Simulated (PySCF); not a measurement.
Compound: C4H3F.
Numbering: `[F:1][CH:2]=[C:3]1[CH:4]=[CH:5]1` (hydrogens: H6 on C2; H7 on C4; H8 on C5)

Method used: EOM-IP-CCSD/aug-cc-pVDZ in PySCF, restricted Hartree–Fock reference, frozen core, non-relativistic, gas phase, PBE0-D3(BJ)/def2-SVP geometry.

Hartree–Fock orbital energies give these Koopmans values (eV): HOMO 8.22, HOMO-1 12.85, HOMO-2 14.11, HOMO-3 14.53, HOMO-4 16.02, HOMO-5 18.04, HOMO-6 18.83, HOMO-7 19.92.

Task: What vertical ionisation energies does EOM-IP-CCSD give?

Result: 
| leading hole (HF orbital) | Koopmans (eV) | EOM-IP-CCSD (eV) | change (eV) | one-hole share |
| --- | --- | --- | --- | --- |
| HOMO | 8.22 | 8.16 | -0.06 | 0.96 |
| HOMO-1 | 12.85 | 11.85 | -1.00 | 0.96 |
| HOMO-3 | 14.53 | 12.88 | -1.65 | 0.95 |
| HOMO-2 | 14.11 | 13.43 | -0.68 | 0.94 |
| HOMO-4 | 16.02 | 14.18 | -1.84 | 0.94 |
| HOMO-5 | 18.04 | 15.35 | -2.69 | 0.92 |
| HOMO-6 | 18.83 | 16.82 | -2.01 | 0.93 |
| HOMO-7 | 19.92 | 17.85 | -2.07 | 0.93 |

Task: Does the order of the lines follow the orbital energies?

Result: No: the HOMO-3 hole (12.88 eV) falls below the HOMO-2 hole (13.43 eV). The corrections run from -2.69 to -0.06 eV, with a mean of -1.50 eV over the 8 lines; no line lies above its Koopmans value.

Task: At what kinetic energies would He I light (21.22 eV) eject these electrons?

Result: 13.06 eV (HOMO), 9.37 eV (HOMO-1), 8.34 eV (HOMO-3), 7.79 eV (HOMO-2), 7.04 eV (HOMO-4), 5.87 eV (HOMO-5), 4.40 eV (HOMO-6), 3.37 eV (HOMO-7).

Task: What total energy has the lowest final state, and which wavelength reaches it?

Result: E(CCSD) + ionisation energy = -253.29662 + 0.30001 = -252.99661 Eh, at the geometry of the initial state. The threshold wavelength is 1239.84 eV nm/8.16 eV = 151.9 nm.

One root was sought for each valence orbital with −ε under 21 eV, eight at most, so deeper holes and satellites are missing; no vibrational structure.

Time: 5.0 min of wall time. Hardware: Arm Neoverse N1, one thread (shared host).
